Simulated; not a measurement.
Born–Oppenheimer molecular dynamics of CO + H2 (4 atoms, charge 0, multiplicity 1). It goes on from the last frame of an earlier run, with new velocities.

Level of theory: RKS PBE/def2-SVP.

```yaml
ensemble: NVE (velocity Verlet)
time_step: 0.5 fs
steps_asked: 400
starting_velocities_drawn_for: 1000 K
seed: 407431
```

Frames 0.5 fs apart, positions in Å.

Velocities at 45 fs (Å/ps):

```
C -4.91 0.50 -6.73
O 4.44 0.23 3.19
H -10.17 -1.84 6.07
H -1.88 -7.78 23.49
```

```xyz
4
Properties=species:S:1:pos:R:3 time_fs=45 energy_less_start_eV=0.152 T=417
C -0.186 -0.177 -1.898
O 0.665 -0.221 -1.171
H -0.972 -1.446 0.754
H -0.979 -0.658 0.544
4
Properties=species:S:1:pos:R:3 time_fs=45.5 energy_less_start_eV=0.121 T=537
C -0.188 -0.177 -1.901
O 0.668 -0.221 -1.169
H -0.977 -1.446 0.757
H -0.980 -0.664 0.556
4
Properties=species:S:1:pos:R:3 time_fs=46 energy_less_start_eV=0.092 T=646
C -0.191 -0.176 -1.905
O 0.670 -0.221 -1.167
H -0.982 -1.442 0.759
H -0.981 -0.672 0.570
4
Properties=species:S:1:pos:R:3 time_fs=46.5 energy_less_start_eV=0.076 T=707
C -0.194 -0.176 -1.909
O 0.673 -0.221 -1.165
H -0.988 -1.437 0.761
H -0.983 -0.683 0.584
4
Properties=species:S:1:pos:R:3 time_fs=47 energy_less_start_eV=0.079 T=694
C -0.197 -0.176 -1.913
O 0.676 -0.221 -1.163
H -0.994 -1.431 0.763
H -0.984 -0.695 0.599
4
Properties=species:S:1:pos:R:3 time_fs=47.5 energy_less_start_eV=0.101 T=612
C -0.200 -0.175 -1.917
O 0.678 -0.220 -1.161
H -0.999 -1.426 0.766
H -0.986 -0.706 0.615
4
Properties=species:S:1:pos:R:3 time_fs=48 energy_less_start_eV=0.131 T=500
C -0.202 -0.175 -1.920
O 0.681 -0.220 -1.160
H -1.006 -1.424 0.769
H -0.988 -0.714 0.629
4
Properties=species:S:1:pos:R:3 time_fs=48.5 energy_less_start_eV=0.153 T=417
C -0.204 -0.175 -1.924
O 0.683 -0.220 -1.159
H -1.012 -1.425 0.773
H -0.990 -0.718 0.644
4
Properties=species:S:1:pos:R:3 time_fs=49 energy_less_start_eV=0.158 T=395
C -0.206 -0.175 -1.926
O 0.684 -0.220 -1.158
H -1.019 -1.432 0.779
H -0.992 -0.718 0.658
4
Properties=species:S:1:pos:R:3 time_fs=49.5 energy_less_start_eV=0.152 T=418
C -0.207 -0.174 -1.929
O 0.686 -0.220 -1.157
H -1.026 -1.442 0.785
H -0.994 -0.715 0.671
4
Properties=species:S:1:pos:R:3 time_fs=50 energy_less_start_eV=0.144 T=445
C -0.207 -0.174 -1.931
O 0.687 -0.219 -1.157
H -1.033 -1.455 0.791
H -0.997 -0.709 0.685
4
Properties=species:S:1:pos:R:3 time_fs=50.5 energy_less_start_eV=0.143 T=449
C -0.207 -0.174 -1.932
O 0.687 -0.219 -1.157
H -1.040 -1.469 0.798
H -0.999 -0.702 0.699
```

Of the whole run (200 fs, mean temperature of the second half 717 K): The conserved energy stayed within 0.6 meV per atom of its start (net change 0.39 meV per atom), so the integration is sound. A run of 0.2 ps of so small a system gives no equilibrium averages.

The run took 110 s on 1 thread of Arm Neoverse V1 (shared host), peak memory 0.073 GiB.
